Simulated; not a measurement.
# C5H12S (3-Methyl-1-butanethiol): CAM-B3LYP/6-31G(d) (spherical functions)

Aim: the energy change on altering one bond length of C5H12S (3-Methyl-1-butanethiol) at CAM-B3LYP/6-31G* (spherical functions), from 2 runs. 

The results are computed with an electronic-structure code.

31 further runs of the same task are left out: 31 set aside as unsound or not needed. Runs told in other sessions of the task aren't counted.

### 1 The molecule

The species is C5H12S (18 atoms), meant as a singlet with charge 0. SMILES: `CC(C)CCS`. The shape is that of a PBE0-D4/def2-TZVP optimisation. This is one conformer, not always the lowest.

Some bond lengths: C1–C2 1.521 Å, C2–C3 1.521 Å, C2–C4 1.525 Å, C4–C5 1.519 Å, C5–S6 1.814 Å, C1–H7 1.093 Å, C1–H8 1.095 Å, C1–H9 1.093 Å, C2–H10 1.096 Å, C3–H11 1.093 Å, C3–H12 1.092 Å, C3–H13 1.095 Å, C4–H14 1.099 Å, C4–H15 1.096 Å, C5–H16 1.091 Å, C5–H17 1.092 Å. Some angles: C1–C2–C3 110.8°, C1–C2–C4 109.9°, C3–C2–C4 112.1°, C2–C4–C5 116.2°, C4–C5–S6 115.2°, C1–C2–H10 108.3°, C3–C2–H10 108.0°, C4–C2–H10 107.5°, C2–C1–H7 111.2°, C2–C1–H8 110.9°.

### 2 A single-point energy at CAM-B3LYP/6-31G(d) (spherical functions)

run.yaml

```yaml
crystal:
  periodic: [false, false, false]
  atoms:
    - {symbol: C, position_ang: [0.561390, -0.683430, 1.839870]}
    - {symbol: C, position_ang: [-0.177310, -0.098980, 0.645160]}
    - {symbol: C, position_ang: [-1.360740, -0.974080, 0.260000]}
    - {symbol: C, position_ang: [0.790510, 0.102070, -0.516320]}
    - {symbol: C, position_ang: [0.211800, 0.740710, -1.767020]}
    - {symbol: S, position_ang: [-0.522930, 2.381780, -1.526760]}
    - {symbol: H, position_ang: [-0.102530, -0.789750, 2.701290]}
    - {symbol: H, position_ang: [0.961460, -1.675480, 1.605660]}
    - {symbol: H, position_ang: [1.400210, -0.049490, 2.139550]}
    - {symbol: H, position_ang: [-0.563890, 0.886970, 0.927390]}
    - {symbol: H, position_ang: [-2.012760, -1.144440, 1.120120]}
    - {symbol: H, position_ang: [-1.971030, -0.519080, -0.523210]}
    - {symbol: H, position_ang: [-1.023260, -1.952410, -0.098940]}
    - {symbol: H, position_ang: [1.208140, -0.873100, -0.802800]}
    - {symbol: H, position_ang: [1.638410, 0.705870, -0.172380]}
    - {symbol: H, position_ang: [0.970930, 0.807300, -2.548080]}
    - {symbol: H, position_ang: [-0.604750, 0.140230, -2.174440]}
    - {symbol: H, position_ang: [0.596370, 2.995330, -1.109050]}
basis:
  gaussian: {orbitals: 6-31G_st_-spherical.json}
hamiltonian: {xc: {name: CAM-B3LYP}}
accuracy: high
output: {orbitals: {seedname: orbitals}}
```

The basis set 6-31G* is read from a file made from the Basis Set Exchange's data (not shown).

On the command line:

```bash
$ dft run run.yaml --threads 1 --pin off --max-ram 3480MiB --events-out events.jsonl --progress --plain --runs-dir runs
```

The log of the run:

```text
Warning: RAYON_NUM_THREADS=1 ignored (pool sized by the plan → 1); use --threads N
Functional definition: CAM-B3LYP
  name "CAM-B3LYP"
  parameter alpha = 0.19
  parameter beta = 0.46
  parameter omega = 0.33/bohr
  parameter ac = 0.81
  exchange = (1 - alpha - beta)*b88_x + beta*b88_x_sr(omega) + alpha*exact_x + beta*exact_x_lr(omega)
  correlation = (1 - ac)*vwn5_c + ac*lyp_c
2893 factors; integrals over basis functions are off by at most 4.0e-9 eV
553 factors; integrals over basis functions are off by at most 2.4e-9 eV
mean field evaluation 1: about -16207.2153 eV, gradient 4.6e1 eV
mean field evaluation 2: about -16208.4819 eV, gradient 4.0e1 eV
mean field evaluation 4: about -16212.4188 eV, gradient 1.3e0 eV
mean field evaluation 8: about -16212.7715 eV, gradient 1.2e-1 eV
mean field evaluation 16: about -16212.7715 eV, gradient 3.4e-5 eV
mean field -16212.77152607 eV, -595.8083641718 hartree, gradient 7.6e-8 eV, S^2 0.000000; 0 other end points of the search recorded, 0 dependent functions left out
reference -16212.77154737 eV, -595.8083649547 hartree; 29, 29 occupied and 83, 83 virtual orbitals, 2893 factors
Total energy: -16212.77154737 eV, -595.8083649547 hartree
```

Wall time 23 s (1 thread of Arm Neoverse V1, shared host); peak memory 0.59 GiB.

### 3 The distorted shape, same level

molecule.yaml

```yaml
basis:
  gaussian:
    orbitals: 6-31G_st_-spherical.json
crystal:
  periodic: [false, false, false]
  atoms:
    - {symbol: C, position_ang: [0.969674, -0.383184, 2.043584]}
    - {symbol: C, position_ang: [0.230974, 0.201266, 0.848874]}
    - {symbol: C, position_ang: [-0.952456, -0.673834, 0.463714]}
    - {symbol: C, position_ang: [1.198794, 0.402316, -0.312606]}
    - {symbol: C, position_ang: [0.620084, 1.040956, -1.563306]}
    - {symbol: S, position_ang: [-0.114646, 2.682026, -1.323046]}
    - {symbol: H, position_ang: [0.305754, -0.489504, 2.905004]}
    - {symbol: H, position_ang: [1.369744, -1.375234, 1.809374]}
    - {symbol: H, position_ang: [1.808494, 0.250756, 2.343264]}
    - {symbol: H, position_ang: [-0.155606, 1.187216, 1.131104]}
    - {symbol: H, position_ang: [-1.604476, -0.844194, 1.323834]}
    - {symbol: H, position_ang: [-1.562746, -0.218834, -0.319496]}
    - {symbol: H, position_ang: [-0.614976, -1.652164, 0.104774]}
    - {symbol: H, position_ang: [1.616424, -0.572854, -0.599086]}
    - {symbol: H, position_ang: [2.046694, 1.006116, 0.031334]}
    - {symbol: H, position_ang: [1.379214, 1.107546, -2.344366]}
    - {symbol: H, position_ang: [-0.604750, 0.140230, -2.174440]}
    - {symbol: H, position_ang: [1.004654, 3.295576, -0.905336]}
magnetization:
  spin_polarized: false
hamiltonian:
  xc: {name: CAM-B3LYP}
accuracy: high
output:
  orbitals: {seedname: orbitals}
```

The basis set 6-31G* is read from a file made from the Basis Set Exchange's data (not shown).

On the command line:

```bash
$ dft run molecule.yaml --threads 1 --pin off --max-ram 3480MiB --events-out events.jsonl --progress --plain --runs-dir runs
```

The log of the run, shortened:

```text
Warning: RAYON_NUM_THREADS=1 ignored (pool sized by the plan → 1); use --threads N
[... 8 set-up lines as earlier in the session ...]
2899 factors; integrals over basis functions are off by at most 4.1e-9 eV
564 factors; integrals over basis functions are off by at most 2.3e-9 eV
mean field evaluation 1: about -16205.1344 eV, gradient 4.5e1 eV
mean field evaluation 2: about -16206.1733 eV, gradient 4.1e1 eV
mean field evaluation 4: about -16210.3505 eV, gradient 1.9e0 eV
mean field evaluation 8: about -16210.6966 eV, gradient 1.4e-1 eV
mean field evaluation 16: about -16210.6966 eV, gradient 8.7e-5 eV
mean field -16210.69663880 eV, -595.7321134712 hartree, gradient 2.8e-8 eV, S^2 0.000000; 0 other end points of the search recorded, 0 dependent functions left out
reference -16210.69666057 eV, -595.7321142709 hartree; 29, 29 occupied and 83, 83 virtual orbitals, 2899 factors
Total energy: -16210.69666057 eV, -595.7321142709 hartree
```

Wall time 23 s (1 thread of Arm Neoverse V1, shared host); peak memory 0.59 GiB.

### 4 What came out

At CAM-B3LYP/6-31G* (spherical functions):

```
                                                          quantity          value
                                         first shape: total energy  -595.80836 Eh
                                          first shape: HOMO energy       -7.94 eV
                                          first shape: LUMO energy        2.32 eV
                                        first shape: HOMO–LUMO gap       10.25 eV
                                     distorted shape: total energy  -595.73211 Eh
                                      distorted shape: HOMO energy       -8.04 eV
                                      distorted shape: LUMO energy        1.10 eV
                                    distorted shape: HOMO–LUMO gap        9.14 eV
energy change with the C5–H17 bond stretched from 1.092 to 1.639 Å       2.075 eV
```

In words: With the C5–H17 bond stretched from 1.092 to 1.639 Å the energy rises by 2.07 eV (200 kJ/mol). The first shape isn't relaxed at this level, so the change isn't measured from a minimum.
